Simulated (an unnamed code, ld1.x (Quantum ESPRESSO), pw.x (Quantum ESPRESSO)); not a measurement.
**Equation-of-state test of one TM potential (astatine (At))**

astatine, norm-conserving Troullier–Martins (Kleinman–Bylander form), made with ld1.x (Quantum ESPRESSO) 7.5 (LDA (PW92), scalar-relativistic). Core [Xe] 4f14 5d10, reference 6s2 6p5. Waves: 6p (bound): rc 2.25 bohr; 6s (bound): rc 1.80 bohr. Local part: the s channel. Core correction: Bessel-smoothed model core inside 0.85 bohr.

Crystal test: fcc At in pw.x 7.5, no spin, 11³ k-points, Fermi–Dirac smearing 0.01 Ry, cutoffs 70/280 Ry. The reference is all-electron LAPW (unnamed code) with the same functional, mesh and smearing; V0 and B0 come from Birch–Murnaghan fits to the pressures at five volumes. Errors are pseudo minus all-electron; Δ is the rms difference of the E(V) curves that follow from these fits, minima aligned, over ±6 % about the mean V0. Mesh and smearing are coarse, so the numbers serve the comparison and aren't converged zero-temperature values; the lattice is a test structure that the element need not adopt.

| V (Å³/atom) | P all-electron (GPa) | P pseudo (GPa) |
| --- | --- | --- |
| 33.373 | 2.02 | -10.54 |
| 34.251 | 0.90 | -10.42 |
| 35.129 | -0.05 | -10.28 |
| 36.007 | -0.87 | -10.12 |
| 36.885 | -1.56 | -9.94 |

All-electron: a0 = 5.196 Å (V0 = 35.08 Å³/atom), B0 = 35.5 GPa.

Pseudopotential: mean pressure error (GPa): -10.35. The pressure does not cross zero within the volumes sampled, so no fit is given. This is a poor potential for the solid. The pseudo pressure rises with volume over the whole range, a mechanical instability.

Question: At the middle volume, how do free energy and pressure move when the wave cutoff is lowered (ecutrho kept at four times it)?

Answer:

```
cutoff (Ry)  shift of F (meV/atom)  shift of P (GPa)
         32                  +72.9             -1.81
         42                  +20.1             +0.11
         56                   +9.1             -0.19
```

The run at the middle volume (56 k-points, 7 iterations) took about 19 s on one core of a shared host (Neoverse-V1, 32 threads, 247 GiB, load 23).
